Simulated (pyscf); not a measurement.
O=Mo(=O)(OH)–Cl (SMILES [O]=[Mo](=[O])([OH])[Cl]) + H₂ (SMILES [H][H]) → O=MoH(=O)–Cl (SMILES [O]=[MoH](=[O])[Cl]) + H₂O (SMILES O) (four-centre exchange; singlet surface; Mo–O, H–H broken, H–Mo, H–O formed). Single points on ωB97X-D3(BJ)/def2-SVP structures (PySCF, gas phase). Energies in kcal/mol from the separated reactants.

```
level                      barrier  reaction energy
----------------------  ----------  ---------------
ωB97X-D3(BJ)/def2-TZVP  (withheld)       (withheld)
PBE/def2-TZVP           (withheld)            +23.0
r²SCAN/def2-TZVP              32.8            +25.2
B3LYP-D3(BJ)/def2-TZVP        34.8            +22.5
M06-2X/def2-TZVP              36.4            +21.1
HF/def2-TZVP                  48.7            +15.7
```

Q: Fill in the missing entries.

A: 
- ωB97X-D3(BJ)/def2-TZVP, barrier: 34.5
- ωB97X-D3(BJ)/def2-TZVP, reaction energy: +22.2
- PBE/def2-TZVP, barrier: 31.3

The functionals in the table span 5.1 kcal/mol in this barrier, from PBE to M06-2X. On the product side the descent ends in an adduct with a Mo–O contact, 10.0 kcal/mol under the separated species and 22.3 kcal/mol under the saddle at ωB97X-D3(BJ)/def2-TZVP. What is counted as broken (Mo–O) persists as a longer contact in the product adduct; parting that adduct is a step of its own. At the saddle there is also a short H–Mo contact that neither side keeps. One saddle was located; it need not be the lowest between these sides. Elements past Kr carry the def2 core potentials, without spin-orbit coupling.
